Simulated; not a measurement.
Pulling on the Si1–O2 bond in SiO (multiplicity 1 held). Energies count from the point at 1.513 Å.


Restricted levels (R-, RO-) in cc, def2 and unpolarised 6-31G sets keep to the state of the molecule at rest. U- levels take the lowest unrestricted solution at each point, which mixes spins at long bonds. Active spaces are followed from rest. Full CI gives the lowest state of the spin. Levels need not reach the same state.

Cores are frozen in the correlated methods.

The values were computed with an electronic-structure code (Gaussian basis) for Hartree–Fock, density functionals and correlated methods. Values without a source in brackets are computed.

```
level                                 energy at R = 6.053 Å (kJ/mol)
------------------------------------  ------------------------------
R-HF/6-31G                                                     724.2
U-HF/6-31G                                                     242.4
R-MP2/6-31G                                                   1014.3
U-MP2/6-31G                                               (withheld)
U-SCS-MP2/6-31G                                           (withheld)
CASSCF(10,8)/6-31G                                             557.6
SC-NEVPT2 on CASSCF(10,8)/6-31G                                564.3
FIC-NEVPT4(SD) on CASSCF(10,8)/6-31G                           552.6
FCI/6-31G                                                      559.8
```

Q: What belongs in the gaps?

A: 
- U-MP2/6-31G, energy at R = 6.053 Å (kJ/mol): 599.9
- U-SCS-MP2/6-31G, energy at R = 6.053 Å (kJ/mol): 580.7

Doubts at one or more of the structures used: a restricted determinant that unrestricted orbitals would lower (R-HF/6-31G, R-MP2/6-31G); a spin-contaminated determinant (U-HF/6-31G, U-MP2/6-31G, U-SCS-MP2/6-31G).

The program is a quantum-chemistry and plane-wave code.
